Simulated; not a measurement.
Trial structure: Disilane, multiplicity 1.

```xyz
8

Si    -1.1426     0.1189    -0.0182
Si     1.1711    -0.0956     0.0290
H     -1.8148    -0.7565    -0.9504
H     -1.5663     1.4338    -0.3940
H     -1.7528    -0.1912     1.2602
H      1.5771    -1.4544     0.3931
H      1.7768     0.7712     0.9612
H      1.7515     0.1738    -1.2810
```
Charge 0, spin multiplicity 1.

Q: Where does a relaxation with CAM-B3LYP/def2-TZVP, unrestricted take it?

A: After 5 energy evaluations the energy has fallen by 3.33 kcal/mol and the intended bonds are there. The end point (D3d): minimum.

Final geometry:
```xyz
8

Si    -1.1626     0.1138    -0.0167
Si     1.1626    -0.1139     0.0166
H     -1.7571    -0.8183    -1.0011
H     -1.5390     1.4962    -0.3890
H     -1.7280    -0.1859     1.3181
H      1.5392    -1.4953     0.3920
H      1.7568     0.8206     0.9988
H      1.7282     0.1829    -1.3188
```

No other multiplicity that converged ends lower. At the end point <S²> = 0.00. Bonds are judged by distance (1.2 times the sum of covalent radii, 1.32 for bridging hydrogen, 1.5 where pieces are held stiffly; atoms across a flat four-ring of two O, N, S or halogen bridges, and doubly bridged s-block atoms, are not joined).
